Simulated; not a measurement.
Reaction: C2H4F2O (SMILES C(C(F)F)O) → CH3O (SMILES [CH2]O, doublet) + CHF2 (SMILES F[CH]F, doublet) (the C-C bond breaks)
Each species at its own B3LYP-D3(BJ)/def2-TZVP minimum, one conformer.

Property: bond dissociation energy (0 K, harmonic B3LYP-D3(BJ) zero-point energies), in kJ/mol. Open shells are spin-unrestricted; no spin-orbit coupling. CBS(X,Y): correlation extrapolated as X^-3, Hartree-Fock from the larger set. A bracket is a step between two methods taken in the basis named. The functionals are non-relativistic, so their misses hold any scalar relativity. Double hybrids freeze cores in their MP2 part. 'core' is core correlation in cc-pwCVTZ, 'X2C' scalar relativity in cc-pVTZ-DK, both at CCSD(T).

CCSD(T)/CBS(cc-pVTZ,cc-pVQZ) + [CCSDT(Q) - CCSD(T)]/cc-pVDZ + core + X2C gives 377.8 kJ/mol.

How far off this value is PBE/def2-TZVPD, in which direction, and which of these levels come nearer: B3LYP/def2-TZVPD, PBE0/def2-TZVPD, B2PLYP/def2-TZVPD, CCSD(T)/CBS(cc-pVTZ,cc-pVQZ) + core + X2C?

PBE gives 342.6 kJ/mol, 35.2 kJ/mol below it. Differences of the others: B3LYP/def2-TZVPD -43.8; PBE0/def2-TZVPD -29.5; B2PLYP/def2-TZVPD -27.2; CCSD(T)/CBS(cc-pVTZ,cc-pVQZ) + core + X2C 0.7 kJ/mol. Nearer than PBE: PBE0/def2-TZVPD, B2PLYP/def2-TZVPD, CCSD(T)/CBS(cc-pVTZ,cc-pVQZ) + core + X2C.
